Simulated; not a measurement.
Species: CN (charge 0, doublet). SMILES: [N+]#[C-]
Structure (B3LYP-D3(BJ)/def2-TZVP minimum search):
```
C
N 1 1.1622
```
Charge 0, spin multiplicity 2.

Wanted: enthalpy of formation at 298 K, in kcal/mol. Terms: open shells spin-unrestricted; spin-orbit terms left out; six Cartesian d functions in 6-31G* and its kin unless marked 5d; non-relativistic. Ab initio and DFT rows: single points at B3LYP-D3(BJ) geometries, with unscaled harmonic terms from B3LYP/6-31G* at its own minima, enthalpies of formation by atomisation with measured atoms. A UHF reference is markedly spin-contaminated in at least one set, which strains HF and MP2.

```json
[
 {"species": "[C-]#[N+]", "coefficient": "+1", "E at HF/6-31G*, Eh": "-92.20483", "E at B3LYP/def2-TZVPD, Eh": "-92.74923", "H(298 K) - E, kcal/mol": "5.16"},
 {"species": "C atom", "coefficient": "-1", "E at HF/6-31G*, Eh": "-37.68086", "E at B3LYP/def2-TZVPD, Eh": "-37.85953", "H(298 K) - E, kcal/mol": "-"},
 {"species": "N atom", "coefficient": "-1", "E at HF/6-31G*, Eh": "-54.38544", "E at B3LYP/def2-TZVPD, Eh": "-54.60405", "H(298 K) - E, kcal/mol": "-"}
]
```

The atoms take no thermal term, since their enthalpies of formation at 0 K are used: the result is the sum of coefficient times E, plus the molecule's thermal term, plus number times (enthalpy of formation minus H(298) - H(0)) over the atoms. Measured values of the atoms (G2/97 table in ASE), kcal/mol:

| atom | number | enthalpy of formation of the gas at 0 K | H(298) - H(0) of the element's standard state |
|---|---|---|---|
| C | 1 | 169.98 | 0.25 |
| N | 1 | 112.53 | 1.04 |

 1 Eh = 627.5095 kcal/mol.

Question: Work the quantity out at each level.

Answer: 
- HF/6-31G*: the sum of coefficient times E is -0.13853 Eh, or -86.93 kcal/mol; the thermal terms add 5.16; the atoms' measured terms add 281.22. Result: 199.5 kcal/mol.
- B3LYP/def2-TZVPD: the sum of coefficient times E is -0.28565 Eh, or -179.25 kcal/mol; the thermal terms add 5.16; the atoms' measured terms add 281.22. Result: 107.1 kcal/mol.
